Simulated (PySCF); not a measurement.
# C2H2S (ethenethione) at 6 levels

Wanted: a comparison of 6 runs (B2PLYP/def2-TZVP, B3LYP/def2-TZVP, M06-2X/def2-TZVP, wB97M-V/def2-TZVP, wB97X/def2-TZVP, SCS-MP2/def2-TZVP) of C2H2S (ethenethione). 

The calculation is run with PySCF 2.14.0.

2 further runs of the same task are left out: 2 set aside as unsound or not needed.

## 1. The structure to begin with

C2H2S has 5 atoms, charge 0, and is taken as a singlet. SMILES: `C=C=S`. The C1–H5 distance was set to 1.625 Å, away from the relaxed value. At this shape a bond of the SMILES string is far longer than usual.

Bond lengths: C1–C2 1.303 Å, C2–S3 1.551 Å, C1–H4 1.084 Å. Angles: C1–C2–S3 180.0°, C2–C1–H4 120.5°. A long bond or contact: C1–H5 1.625 Å.

## 2. The energy at B2PLYP/def2-TZVP (run 1)

Contents of input.xyz:

```xyz
5

C      0.480232     0.108238    -0.297227
C     -0.688568     0.639888    -0.519317
S     -2.079718     1.272588    -0.783567
H      1.331982     0.374118    -0.912167
H      0.684170    -0.964520     0.906870
```

Contents of input.py:

```python
from pyscf import gto, dft, mp

mol = gto.M(
    atom='input.xyz',
    verbose=3,
    basis='def2-tzvp',
    max_memory=1860,
    spin=0,
)

calc0 = dft.RKS(mol, xc='0.53*HF + 0.47*B88, 0.73*LYP')
calc0.conv_tol = 1e-10
calc0.grids.level = 5
calc0.kernel()
if not calc0.converged:
    calc0 = calc0.newton().run(calc0.mo_coeff, calc0.mo_occ)

pt = mp.MP2(calc0, frozen=7).run()
energy = calc0.e_tot + 0.27 * pt.e_corr
print('PT2 part  %.8f' % (0.27 * pt.e_corr))
print('Final energy', energy)
```

Started as:

```
$ OMP_NUM_THREADS=1 python input.py
```

What it wrote:

```text
converged SCF energy = -475.155467220918
E(RMP2) = -475.764987813734  E_corr = -0.609520592815402
E(SCS-RMP2) = -475.755880449623  E_corr = -0.600413228704795
PT2 part  -0.16457056
Final energy -475.3200377809783
```

Run time: 18 s. Hardware: 1 thread of Arm Neoverse V2, shared host; peak memory 0.57 GiB.

## 3. The energy at B3LYP/def2-TZVP (run 2)

Contents of job.py:

```python
from pyscf import gto, dft

mol = gto.M(
    atom=[
    ('C', (0.480232, 0.108238, -0.297227)),
    ('C', (-0.688568, 0.639888, -0.519317)),
    ('S', (-2.079718, 1.272588, -0.783567)),
    ('H', (1.331982, 0.374118, -0.912167)),
    ('H', (0.684170, -0.964520, 0.906870)),
],
    basis='def2-tzvp',
    verbose=3,
    spin=0,
    max_memory=1860,
)

mf = dft.RKS(mol)
mf.xc = 'b3lyp'
mf.grids.level = 5
mf.conv_tol = 1e-10
mf.kernel()
if not mf.converged:
    mf = mf.newton().run(mf.mo_coeff, mf.mo_occ)

etot = mf.e_tot
print(f'total energy: {etot:.8f} hartree')
```

Started as:

```
$ OMP_NUM_THREADS=1 python job.py
```

What it wrote:

```text
converged SCF energy = -475.54072660284
total energy: -475.54072660 hartree
```

Wall time 16 s (1 thread of Arm Neoverse V2, shared host); peak memory 0.57 GiB.

Runs 3 to 5 aren't shown in full; the table further down has their settings and results.

## 4. A single-point energy at SCS-MP2/def2-TZVP (run 6)

Contents of mol.xyz:

```xyz
5
C2H2S
C      0.480232     0.108238    -0.297227
C     -0.688568     0.639888    -0.519317
S     -2.079718     1.272588    -0.783567
H      1.331982     0.374118    -0.912167
H      0.684170    -0.964520     0.906870
```

Contents of input.py:

```python
from pyscf import gto, scf, mp

molecule = gto.Mole()
molecule.atom = 'mol.xyz'
molecule.spin = 0
molecule.max_memory = 1860
molecule.basis = 'def2-tzvp'
molecule.verbose = 3
molecule.build()

mf = scf.RHF(molecule)
mf.conv_tol = 1e-10
mf.kernel()
if not mf.converged:
    mf = mf.newton().run(mf.mo_coeff, mf.mo_occ)

pt = mp.MP2(mf, frozen=7).run()
etot = mf.e_tot + 1.2 * pt.e_corr_os + pt.e_corr_ss / 3
print('Final energy', etot)
```

Started as:

```
$ OMP_NUM_THREADS=1 python input.py
```

What it wrote:

```text
converged SCF energy = -474.325032968448
E(RMP2) = -474.807901100611  E_corr = -0.482868132162657
E(SCS-RMP2) = -474.802207863443  E_corr = -0.477174894994594
Final energy -474.8022078634428
```

Run time: 3.3 s. Hardware: 1 thread of Arm Neoverse V2, shared host; peak memory 0.3 GiB.

## 5. Overview of the runs

```csv
run,level,frozen core orbitals,nlc grid,energy (Eh),dipole moment (D) of the reference,HOMO energy (eV),LUMO energy (eV),wall time
1,B2PLYP/def2-TZVP,7,–,-475.320038,1.13,-7.48,-1.56,18 s
2,B3LYP/def2-TZVP,–,–,-475.540727,0.96,-6.41,-3.08,16 s
3,M06-2X/def2-TZVP,–,–,-475.460505,1.10,-7.67,-1.96,35 s
4,wB97M-V/def2-TZVP,–,1,-475.458800,1.00,-8.67,-0.80,68 s
5,wB97X/def2-TZVP,–,–,-475.480610,1.13,-8.84,-0.77,27 s
6,SCS-MP2/def2-TZVP,7,–,-474.802208,1.39,-9.02,0.67,3.3 s
```

## 6. Outcome

| quantity | value |
| --- | --- |
| run 6: total energy | -474.80221 Eh |
| run 6: dipole moment (Hartree–Fock density) | 1.39 D |
| run 6: HOMO energy (Hartree–Fock orbitals) | -9.02 eV |
| run 6: LUMO energy (Hartree–Fock orbitals) | 0.67 eV |
| run 6: HOMO–LUMO gap (Hartree–Fock orbitals) | 9.68 eV |
| run 6: correlation energy (7 core orbitals frozen) | -477.2 mEh |

Over runs 1, 2, 3, 4, 5 the dipole moment (its size) runs from 0.96 D (B3LYP/def2-TZVP) to 1.13 D (B2PLYP/def2-TZVP). A double hybrid's value is that of its SCF part. Over runs 1, 2, 3, 4, 5 the HOMO–LUMO gap runs from 3.34 eV (B3LYP/def2-TZVP) to 8.07 eV (wB97X/def2-TZVP). Totals of different functionals can't be ranked against each other. All runs together took 2.8 min, the longest 68 s.
